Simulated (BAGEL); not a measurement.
**CF2 (SMILES F[C]F): CASPT2(18,12)/6-31G(d) (density fitting with cc-pvqz-jkfit, spherical functions)**

Aim: the vertical singlet–triplet gap of CF2 at CASPT2(18,12)/6-31G* (density fitting with cc-pvqz-jkfit, spherical functions), from 2 runs. 

Program for the calculation: BAGEL 1.2.2.

1 further run of the same task is left out (set aside as unsound or not needed).

### Step 1. The molecule

CF2: 3 atoms, total charge 0, spin state singlet. As SMILES, `F[C]F`. Geometry: relaxed at PBE0-D4/def2-TZVP.

Bond lengths: F1–C2 1.296 Å, C2–F3 1.296 Å. Angles: F1–C2–F3 104.7°.

### Step 2. A single-point energy at CASPT2(18,12)/6-31G(d) (density fitting with cc-pvqz-jkfit, spherical functions)

Input file caspt2.json:

```json
{ "bagel": [

{
  "title": "molecule",
  "basis": "6-31gs.json",
  "df_basis": "cc-pvqz-jkfit",
  "angstrom": true,
  "geometry": [
    { "atom": "F", "xyz": [    0.316310,    0.971410,    0.281600 ] },
    { "atom": "C", "xyz": [    0.382340,   -0.318520,    0.175150 ] },
    { "atom": "F", "xyz": [   -0.698640,   -0.652890,   -0.456750 ] }
  ]
},
{ "title": "hf" },
{ "title": "casscf", "nstate": 1, "nact": 12, "nclosed": 3, "nspin": 0, "maxiter": 200, "natocc": true },
{ "title": "print", "file": "orbitals.molden", "orbitals": true },
{ "title": "smith", "method": "caspt2", "ms": true, "xms": true, "sssr": true, "shift": 0.0, "ncore": 3 }

]}
```

The basis set 6-31G* is read from a file made from the Basis Set Exchange's data (not shown).

On the command line:

```bash
$ BAGEL_NUM_THREADS=1 BAGEL caspt2.json > caspt2.out
```

What it wrote:

```text
* using 1 threads per process

  ===============================================================
  ===============================================================

  *** Geometry ***

  { "atom" : "F", "xyz" : [      0.597739,      1.835699,      0.532147 ] },
  { "atom" : "C", "xyz" : [      0.722518,     -0.601916,      0.330986 ] },
  { "atom" : "F", "xyz" : [     -1.320238,     -1.233783,     -0.863132 ] },

  Number of auxiliary basis functions:      318

  Since a DF basis is specified, we compute 2- and 3-index integrals:
    o Being stored without compression. Storage requirement is 0.004 GB

  Number of basis functions:       42
  Number of electrons      :       24

    * METHOD: MOLECULE                             0.10

  *** RHF ***

  === Nuclear Repulsion ===
    64.9794249214

      * DIIS with orbital gradients will be used.

  === RHF iteration (6-31gs.json) ===
      0       -236.50734741          0.03446407           0.01
      1       -236.59818169          0.02357672           0.01
      2       -236.65573153          0.00192412           0.01
      3       -236.65720459          0.00044525           0.01
      4       -236.65729709          0.00010551           0.01
      5       -236.65730102          0.00002076           0.01
      6       -236.65730115          0.00000498           0.01
      7       -236.65730116          0.00000070           0.01
      8       -236.65730116          0.00000012           0.01
      9       -236.65730116          0.00000005           0.01
     10       -236.65730116          0.00000001           0.01
     11       -236.65730116          0.00000000           0.01
    * SCF iteration converged.

    * Permanent dipole moment:
           (    0.089645,    -0.074690,     0.041066) a.u.

    * METHOD: HF                                   0.22

  ---------------------------
      CASSCF calculation
  ---------------------------

    * nstate   :      1
    * nclosed  :      3
    * nact     :     12
    * nvirt    :     27
  === CASSCF iteration (6-31gs.json) ===

    * Using the second-order algorithm

      0  0      -236.69966171     6.11e-03      1.96

      1  0      -236.75030503     4.84e-03      2.12

      2  0      -236.76062652     1.69e-03      1.93

      3  0      -236.76231974     8.58e-04      2.17

      4  0      -236.76285611     4.80e-04      2.25

      5  0      -236.76306344     2.78e-04      2.31

      6  0      -236.76314121     1.60e-04      1.80

      7  0      -236.76316823     9.20e-05      1.83

      8  0      -236.76317706     5.22e-05      2.30

      9  0      -236.76317984     2.93e-05      2.25

     10  0      -236.76318070     1.63e-05      2.24

     11  0      -236.76318096     9.04e-06      2.07

     12  0      -236.76318104     4.98e-06      2.30

     13  0      -236.76318106     2.73e-06      2.25

     14  0      -236.76318107     1.50e-06      1.99

     15  0      -236.76318107     8.21e-07      2.04

     16  0      -236.76318107     4.50e-07      2.03

     17  0      -236.76318107     2.46e-07      1.80

     18  0      -236.76318107     1.35e-07      1.63

     19  0      -236.76318107     7.38e-08      1.60

     20  0      -236.76318107     4.04e-08      2.11

     21  0      -236.76318107     2.21e-08      2.05

     22  0      -236.76318107     1.21e-08      1.94

     23  0      -236.76318107     6.64e-09      2.02

    * Second-order optimization converged. *

     guess   0:   closed 111111111...         open ............

  === FCI iteration ===

      0  0      -236.65130621     2.45e-03      0.13
      1  0      -236.74832871     1.01e-03      0.13
      2  0      -236.76131872     3.89e-04      0.12
      3  0      -236.76287940     1.62e-04      0.07
      4  0      -236.76313327     6.01e-05      0.07
      5  0      -236.76317366     2.27e-05      0.07
      6  0      -236.76318003     8.07e-06      0.07
      7  0      -236.76318096     3.08e-06      0.08
      8  0      -236.76318106     1.10e-06      0.08
      9  0      -236.76318107     3.67e-07      0.08
     10  0      -236.76318107     1.33e-07      0.08
     11  0      -236.76318107     5.20e-08      0.08
     12  0      -236.76318107     2.06e-08      0.08
     13  0      -236.76318107     7.41e-09      0.08
     14  0      -236.76318107     2.50e-09      0.08
     15  0      -236.76318107     9.66e-10      0.09
     16  0      -236.76318107     3.13e-10      0.10
     17  0      -236.76318107     1.10e-10      0.10
     18  0 *    -236.76318107     4.47e-11      0.09

     * ci vector, state   0, <S^2> = -0.0000
       222222222...    -0.9764930246
       222222.222..     0.0543273087

    * METHOD: CASSCF                              50.87

    * METHOD: PRINT                                0.00

  === SMITH program ===

    * freezing 3 orbitals

    * Approximate memory requirement for SMITH calulation per MPI process:
      o Storage requirement for T-amplitude, lambda, and residual is 0.00 GB
      o Storage requirement for MO integrals is 0.00 GB
    * Calculating and saving rdm4f

    * Zeroth order energy : state  0      -17.4735504971

    * CASPT2 iteration is performed using redundant basis

      ---- iteration ----

        0    -0.33599661     0.01323180      1.28
        1    -0.33839973     0.00117873      1.28
        2    -0.33843988     0.00014995      1.57
        3    -0.33844039     0.00001824      1.48
        4    -0.33844041     0.00000250      1.50
        5    -0.33844041     0.00000027      1.29

      -------------------

    * CASPT2 energy : state  0     -237.1016214828
        reference weight              0.9285050818

    * METHOD: SMITH                               67.52

  ===============================================================
```

It took 2 min on 1 thread of Intel Xeon 6975P-C (Granite Rapids), shared host; peak memory 12 GiB.

### Step 3. The triplet at the same level

Input file job.json:

```json
{ "bagel": [

{
  "title": "molecule",
  "basis": "6-31gs.json",
  "df_basis": "cc-pvqz-jkfit",
  "angstrom": true,
  "geometry": [
    { "atom": "F", "xyz": [    0.316310,    0.971410,    0.281600 ] },
    { "atom": "C", "xyz": [    0.382340,   -0.318520,    0.175150 ] },
    { "atom": "F", "xyz": [   -0.698640,   -0.652890,   -0.456750 ] }
  ]
},
{ "title": "hf" },
{ "title": "casscf", "nstate": 1, "nact": 12, "nclosed": 3, "nspin": 2, "maxiter": 200, "natocc": true },
{ "title": "print", "file": "orbitals.molden", "orbitals": true },
{ "title": "smith", "method": "caspt2", "ms": true, "xms": true, "sssr": true, "shift": 0.0, "ncore": 3 }

]}
```

The basis set 6-31G* is read from a file made from the Basis Set Exchange's data (not shown).

On the command line:

```bash
$ BAGEL_NUM_THREADS=1 BAGEL job.json > job.out
```

What it wrote:

```text
* using 1 threads per process

  ===============================================================
  ===============================================================

  *** Geometry ***

  { "atom" : "F", "xyz" : [      0.597739,      1.835699,      0.532147 ] },
  { "atom" : "C", "xyz" : [      0.722518,     -0.601916,      0.330986 ] },
  { "atom" : "F", "xyz" : [     -1.320238,     -1.233783,     -0.863132 ] },

  Number of auxiliary basis functions:      318

  Since a DF basis is specified, we compute 2- and 3-index integrals:
    o Being stored without compression. Storage requirement is 0.004 GB

  Number of basis functions:       42
  Number of electrons      :       24

    * METHOD: MOLECULE                             0.10

  *** RHF ***

  === Nuclear Repulsion ===
    64.9794249214

      * DIIS with orbital gradients will be used.

  === RHF iteration (6-31gs.json) ===
      0       -236.50734741          0.03446407           0.02
      1       -236.59818169          0.02357672           0.01
      2       -236.65573153          0.00192412           0.02
      3       -236.65720459          0.00044525           0.02
      4       -236.65729709          0.00010551           0.02
      5       -236.65730102          0.00002076           0.02
      6       -236.65730115          0.00000498           0.01
      7       -236.65730116          0.00000070           0.01
      8       -236.65730116          0.00000012           0.01
      9       -236.65730116          0.00000005           0.01
     10       -236.65730116          0.00000001           0.02
     11       -236.65730116          0.00000000           0.02
    * SCF iteration converged.

    * Permanent dipole moment:
           (    0.089645,    -0.074690,     0.041066) a.u.

    * METHOD: HF                                   0.24

  ---------------------------
      CASSCF calculation
  ---------------------------

    * nstate   :      1
    * nclosed  :      3
    * nact     :     12
    * nvirt    :     27
  === CASSCF iteration (6-31gs.json) ===

    * Using the second-order algorithm

      0  0      -236.58679513     1.90e-02      1.36

      1  0      -236.64153310     2.88e-03      1.87

      2  0      -236.65908407     1.06e-03      1.54

      3  0      -236.66066430     5.47e-04      1.46

      4  0      -236.66086883     2.42e-04      1.43

      5  0      -236.66090098     9.80e-05      1.34

      6  0      -236.66090617     3.90e-05      1.34

      7  0      -236.66090704     1.56e-05      1.22

      8  0      -236.66090718     6.29e-06      1.35

      9  0      -236.66090721     2.58e-06      1.40

     10  0      -236.66090721     1.07e-06      1.36

     11  0      -236.66090721     4.48e-07      1.30

     12  0      -236.66090721     1.89e-07      1.31

     13  0      -236.66090721     8.06e-08      1.53

     14  0      -236.66090721     3.44e-08      1.34

     15  0      -236.66090721     1.47e-08      1.33

     16  0      -236.66090721     6.34e-09      1.33

    * Second-order optimization converged. *

     guess   0:   closed 11111111....         open ........11..

  === FCI iteration ===

      0  0      -236.58800066     2.35e-03      0.06
      1  0      -236.65279327     8.54e-04      0.06
      2  0      -236.65997066     3.06e-04      0.07
      3  0      -236.66078295     1.19e-04      0.06
      4  0      -236.66089269     3.69e-05      0.07
      5  0      -236.66090532     1.34e-05      0.06
      6  0      -236.66090689     5.62e-06      0.06
      7  0      -236.66090716     2.17e-06      0.06
      8  0      -236.66090720     8.29e-07      0.06
      9  0      -236.66090721     3.24e-07      0.07
     10  0      -236.66090721     1.02e-07      0.06
     11  0      -236.66090721     4.06e-08      0.06
     12  0      -236.66090721     1.36e-08      0.06
     13  0      -236.66090721     4.58e-09      0.07
     14  0      -236.66090721     1.64e-09      0.07
     15  0      -236.66090721     6.67e-10      0.07
     16  0      -236.66090721     2.63e-10      0.07
     17  0 *    -236.66090721     8.77e-11      0.06

     * ci vector, state   0, <S^2> = 2.0000
       22222222aa..    -0.9838384359

    * METHOD: CASSCF                              25.12

    * METHOD: PRINT                                0.00

  === SMITH program ===

    * freezing 3 orbitals

    * Approximate memory requirement for SMITH calulation per MPI process:
      o Storage requirement for T-amplitude, lambda, and residual is 0.00 GB
      o Storage requirement for MO integrals is 0.00 GB
    * Calculating and saving rdm4f

    * Zeroth order energy : state  0      -16.2475722568

    * CASPT2 iteration is performed using redundant basis

      ---- iteration ----

        0    -0.35086454     0.01088858      1.93
        1    -0.35238381     0.00088506      1.14
        2    -0.35240583     0.00009444      1.50
        3    -0.35240603     0.00001074      1.17
        4    -0.35240603     0.00000144      1.36
        5    -0.35240603     0.00000014      1.29

      -------------------

    * CASPT2 energy : state  0     -237.0133132438
        reference weight              0.9244532021

    * METHOD: SMITH                               58.40

  ===============================================================
```

Run time: 86 s. Hardware: 1 thread of Intel Xeon 6975P-C (Granite Rapids), shared host; peak memory 7.9 GiB.

### Step 4. Outcome

Level: CASPT2(18,12)/6-31G* (density fitting with cc-pvqz-jkfit, spherical functions), 3 core orbitals frozen.

| quantity | value |
| --- | --- |
| singlet: total energy | -237.10162 Eh |
| triplet: total energy | -237.01331 Eh |
| vertical energy of the triplet above the singlet | 2.403 eV |

At this shape the triplet lies 2.40 eV (232 kJ/mol) above the singlet.
